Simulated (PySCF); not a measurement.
Computed with TPSSh-D3(BJ)/def2-TZVP // CAM-B3LYP-D3(BJ)/def2-TZVP (PySCF). Isolated molecules, 0 K electronic values unless said otherwise. Excitations are Tamm–Dancoff values on a coarser integration grid. The basis has no diffuse functions, so Rydberg states are missing or too high.

Reference species (SMILES): `C#CCC` (neutral, multiplicity 1).

The dipole moment is 0.82 D and the T1 excitation (TDA) is 5.51 eV. The S1 oscillator strength is 0.000 and the S1–T1 gap (TDA) comes out as 1.39 eV.

Changed species: `C1[C@H]2C[C@@H]12`.

Q: Give the shifts of the dipole moment, T1 excitation (TDA), S1 oscillator strength and S1–T1 gap (TDA).

A: the dipole moment falls by 0.11 D, to 0.71 D; the T1 excitation (TDA) increases by 1.26 eV, to 6.77 eV; the S1 oscillator strength hardly moves; the S1–T1 gap (TDA) drops by 0.78 eV, to 0.61 eV.
